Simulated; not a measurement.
Isolated molecules relaxed with PBE0-D4/def2-TZVP; ΔE leaves out vibrations. CCSD(T)/CBS adds triple-zeta CCSD(T) − MP2 to the extrapolated MP2 energy (def2 sets, frozen cores). This one scheme is used for every species, atoms too. DFT in def2-TZVPP. Open shells (•) are unrestricted, without spin–orbit coupling. Spin–orbit coupling would lower the free atoms: a little for C, O. One conformer a species, not always the lowest.

Consider the atomization: `C=COC=O` → 3 C• + 4 H• + 2 O•.

(1) What is ΔE at CCSD(T)/CBS? (Estimate.)

(2) What do these levels give: LDA (SPW92), PBE-D4, r2SCAN-D4, CAM-B3LYP-D4, ωB97X-V, r2SCAN, r2SCAN0, BHLYP, CCSD(T)/def2-TZVPP, MP2/def2-QZVPP, SCS-MP2/def2-QZVPP, HF/CBS(def2)? (An estimate is asked.)

Largest T1 diagnostic among the species: 0.015.

Answers

(1) The calculation gave: +930.8 kcal/mol.

(2) The calculation gave: LDA (SPW92) 1098.5, PBE-D4 970.9, r2SCAN-D4 938.3, CAM-B3LYP-D4 937.4, ωB97X-V 932.8, r2SCAN 937.4, r2SCAN0 912.6, BHLYP 886.2, CCSD(T)/def2-TZVPP 905.9, MP2/def2-QZVPP 948.3, SCS-MP2/def2-QZVPP 938.0, HF/CBS(def2) 649.4 kcal/mol.

From r2SCAN to r2SCAN0 (25 % exact exchange), in def2-TZVPP and without D4, ΔE moves by −24.8 kcal/mol: exact exchange takes away binding that semilocal exchange gives to molecules. At CCSD(T), def2-SVP lies −40.6 kcal/mol from the extrapolated value and def2-TZVPP −25.0 kcal/mol: correlation converges slowly with the basis, and small sets miss more of it in the bonded molecule than in its fragments.

For atomizations the MP2-based limit and the directly extrapolated one differ by several kJ/mol either way, and by 10 to 25 for some Ge, Se and Sn compounds, so smaller differences from it don't rank the levels.

Wall-clock times of runs on species here (9 atoms): PBE-D4/def2-TZVPP single point, 2.9 s; CAM-B3LYP-D4/def2-TZVPP single point, 3.3 s; CCSD(T)/def2-SVP single point, 4.9 s; wB97X-V/def2-TZVPP single point, 8.5 s; PBE0-D4/def2-TZVP relaxation, 28 s; PBE0-D4/def2-TZVP vibrational analysis, 2.3 min. They ran on 2 threads of Arm Neoverse V1. The hosts were shared, so the times are rough. The program was a development build.
